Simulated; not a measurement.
Compare A (`CCOC(O)F`) with its isomer B (`COC(F)OC`).

Calculated with an electronic-structure code (gas phase, PBE0-D4/def2-TZVP geometries, no zero-point term in ΔE). CBS: MP2 limit from def2 TZ/QZ plus the TZ coupled-cluster correction, frozen cores. DFT in def2-TZVPP. B3LYP here is the variant with VWN-RPA as its local correlation; programs differ in this. Each species was taken in one conformer, which may not be the lowest.

Question: Which is lower in electronic energy at CCSD(T)/CBS, and by how much? (An estimate is asked.)

Answer: Computed: A, by 58.5 kJ/mol.

Question: Give E(B) − E(A) in kJ/mol with B3LYP-D4, PBE0-D4, CCSD/def2-TZVPP, HF/def2-TZVPP, CCSD(T)/def2-TZVPP, B3LYP, B2PLYP. (Estimate.)

Answer: Computed: B3LYP-D4 53.0, PBE0-D4 58.3, CCSD/def2-TZVPP 56.3, HF/def2-TZVPP 48.1, CCSD(T)/def2-TZVPP 56.7, B3LYP 51.7, B2PLYP 54.4. None reverses the order clearly.

Largest T1 diagnostic: 0.011.

In def2-TZVPP, CCSD(T) changes the Hartree–Fock value by +8.6 kJ/mol (the triples alone add +0.5 kJ/mol) and MP2 changes it by +12.3 kJ/mol.

Wall times of runs on species here (13 atoms): PBE0-D4/def2-TZVPP single point (2 runs), 1.4 to 3.4 s each; PBE0-D4/def2-TZVP relaxation (2 runs), 6 to 18 s each. They ran on one NVIDIA H100 GPU, with 2 threads of AMD EPYC 7R13. The hosts and some GPUs were shared with other jobs. The program was a development build.
